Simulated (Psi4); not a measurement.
# BH3Cl− (SMILES [H][B-]([H])([H])Cl): MP3/cc-pVTZ

What is the vertical singlet–triplet gap of BH3Cl− at MP3/cc-pVTZ? 

Program for the calculation: Psi4 1.11.

1 further run of the same task is left out (set aside as unsound or not needed).

### 1 The structure to begin with

The species is BH3Cl− (5 atoms), meant as a singlet with charge -1. SMILES: `[H][B-]([H])([H])Cl`. Geometry: relaxed at GFN2-xTB.

Bond lengths: B1–Cl2 1.875 Å, B1–H3 1.207 Å, B1–H4 1.208 Å, B1–H5 1.207 Å. Angles: Cl2–B1–H3 106.7°, Cl2–B1–H4 106.7°, Cl2–B1–H5 106.7°, H3–B1–H4 112.1°, H3–B1–H5 112.2°, H4–B1–H5 112.1°.

### 2 A single-point energy at MP3/cc-pVTZ

Input file bclh3.xyz:

```xyz
5
BClH3
B     -0.001280     0.001630    -0.167010
Cl     0.013600    -0.021140     1.707330
H      1.152300     0.011380    -0.522240
H     -0.586640     1.005700    -0.497000
H     -0.577980    -0.997580    -0.521080
```

Input file run_ase.py:

```python
import numpy as np
from ase.calculators.psi4 import Psi4
from ase.io import read

atoms = read('bclh3.xyz')
calc = Psi4(atoms=atoms, method='mp3', basis='cc-pVTZ', memory='1600MB', num_threads=1, charge=-1, multiplicity=1, label='calc')
calc.psi4.set_options({'puream': True, 'e_convergence': 1e-09, 'd_convergence': 1e-08, 'scf_type': 'pk', 'num_frozen_docc': 6})
atoms.calc = calc

print(f'energy: {atoms.get_potential_energy():.6f} eV')
```

Launch:

```console
$ python run_ase.py
```

calc.dat, shortened:

```text
[...]
  Running in c1 symmetry.
[...]
  Nuclear repulsion =   42.139721438069571
[...]
  Multiplicity = 1
[...]
  Nalpha       = 13
  Nbeta        = 13
[...]
    Number of basis functions: 106
[...]
   @RHF iter   1:  -485.94449187091828   -5.75878e-01   2.63004e-03 ADIIS/DIIS
[...]
   @RHF iter  10:  -486.00036665990899   -2.38742e-12   2.29273e-09 DIIS
[...]
    Orbital Energies [Eh]
    ---------------------
    Doubly Occupied:
       1A   -104.569883     2A    -10.297737     3A     -7.764298
       4A     -7.763521     5A     -7.763521     6A     -7.347478
       7A     -0.840143     8A     -0.472961     9A     -0.279691
      10A     -0.279505    11A     -0.255546    12A     -0.180224
      13A     -0.180092
[...]
  @RHF Final Energy:  -486.00036665990899
   => Energetics <=
    Nuclear Repulsion Energy =             42.1397214380695715
    One-Electron Energy =                -760.2909732994899059
    Two-Electron Energy =                 232.1508852015113007
    Total Energy =                       -486.0003666599089911
[...]
 Multipole Moments:
 ------------------------------------------------------------------------------------
     Multipole            Electronic (a.u.)      Nuclear  (a.u.)        Total (a.u.)
 ------------------------------------------------------------------------------------
 L = 1.  Multiply by 2.5417464519 to convert [e a0] to [Debye]
 Dipole X            :          0.0407577           -0.0314237            0.0093340
 Dipole Y            :         -0.0647549            0.0495856           -0.0151693
 Dipole Z            :          5.0563210           -3.9317361            1.1245849
 Magnitude           :                                                    1.1247259
[...]
	DF-MP2 Total Energy (a.u.)         :  -486.33931033110497
[...]
	DF-MP3 Total Energy (a.u.)         :  -486.37196642797841
[...]
```

Standard output:

```text
Memory set to   1.490 GiB by Python driver.
  Threads set to 1 by Python driver.

  Memory set to   1.490 GiB by Python driver.
  Threads set to 1 by Python driver.
energy: -13234.855330 eV
```

Run time: 9 s. Hardware: 1 thread of Intel Xeon 6975P-C (Granite Rapids), shared host; peak memory 0.67 GiB.

### 3 The triplet, same level

bclh3.xyz is that of step 2.

Input file calc.py:

```python
import psi4

psi4.set_memory('1600 MB')
psi4.set_num_threads(1)
psi4.core.set_output_file('run.log', False)

with open('bclh3.xyz') as f:
    atoms = ''.join(f.readlines()[2:])
geom = psi4.geometry('-1 3\n' + atoms + 'symmetry c1')

psi4.set_options({
    'basis': 'cc-pVTZ',
    'reference': 'uhf',
    'puream': True,
    'e_convergence': 1e-09,
    'd_convergence': 1e-08,
    'scf_type': 'pk',
    'num_frozen_docc': 6,
    'maxiter': 200,
})

e = psi4.energy("mp3")
print(f'mp3 energy: {e:.10f} Eh')
```

Launch:

```console
$ python calc.py
```

run.log, shortened:

```text
[...]
  Running in c1 symmetry.
[...]
  Nuclear repulsion =   42.139721438069571
[...]
  Multiplicity = 3
[...]
  Nalpha       = 14
  Nbeta        = 12
[...]
    Number of basis functions: 106
[...]
   @UHF iter   1:  -485.61237439653348   -2.43760e-01   3.13098e-03 ADIIS/DIIS
[...]
   @UHF iter  52:  -485.71264187780457   -1.71099e-11   2.34234e-09 DIIS
[...]
   @S^2 Observed:                2.015225399E+00
[...]
  @UHF Final Energy:  -485.71264187780457
   => Energetics <=
    Nuclear Repulsion Energy =             42.1397214380695715
    One-Electron Energy =                -757.7926843323410822
    Two-Electron Energy =                 229.9403210164668963
    Total Energy =                       -485.7126418778045718
  UHF NO Occupations:
  HONO-2 :   12  A 1.9962861
  HONO-1 :   13  A 1.0000000
[...]
 Multipole Moments:
 ------------------------------------------------------------------------------------
     Multipole            Electronic (a.u.)      Nuclear  (a.u.)        Total (a.u.)
 ------------------------------------------------------------------------------------
 L = 1.  Multiply by 2.5417464519 to convert [e a0] to [Debye]
 Dipole X            :          0.0136710           -0.0314237           -0.0177527
 Dipole Y            :         -0.0061392            0.0495856            0.0434464
 Dipole Z            :          6.5600446           -3.9317361            2.6283085
 Magnitude           :                                                    2.6287275
[...]
	DF-SCS-MP2 Total Energy (a.u.)     :  -486.04863463436192
	DF-SOS-MP2 Total Energy (a.u.)     :  -486.04848984584646
	DF-SCS(N)-MP2 Total Energy (a.u.)  :  -485.84981230510908
[...]
	DF-MP2 Total Energy (a.u.)         :  -486.04892421139272
[...]
	DF-MP3 Total Energy (a.u.)         :  -486.08233285097828
[...]
```

The script printed:

```text
Memory set to   1.490 GiB by Python driver.
  Threads set to 1 by Python driver.
mp3 energy: -486.0823328510 Eh
```

Run time: 17 s. Hardware: 1 thread of Intel Xeon 6975P-C (Granite Rapids), shared host; peak memory 0.63 GiB.

### 4 What came out

Level: MP3/cc-pVTZ, 6 core orbitals frozen.

| quantity | value |
| --- | --- |
| singlet: total energy | -486.37197 Eh |
| singlet: HOMO energy (Hartree–Fock orbitals) | -4.90 eV |
| singlet: LUMO energy (Hartree–Fock orbitals) | 9.80 eV |
| singlet: HOMO–LUMO gap (to an unbound level, set by the basis) | 14.70 eV |
| singlet: correlation energy (6 core orbitals frozen) | -371.6 mEh |
| triplet: total energy | -486.08233 Eh |
| triplet: HOMO energy (Hartree–Fock orbitals) (highest over α and β) | 3.84 eV |
| triplet: correlation energy (6 core orbitals frozen) | -369.7 mEh |
| triplet: ⟨S²⟩ of the reference determinant | 2.015 |
| vertical energy of the triplet above the singlet | 7.881 eV |

**Reading.** At this shape the triplet lies 7.88 eV (182 kcal/mol) above the singlet. For an anion a state so high probably lies above electron detachment. The HOMO (triplet) lies at positive energy, 3.84 eV: the electron is unbound at this level or held by a compact basis; values depend on the basis.
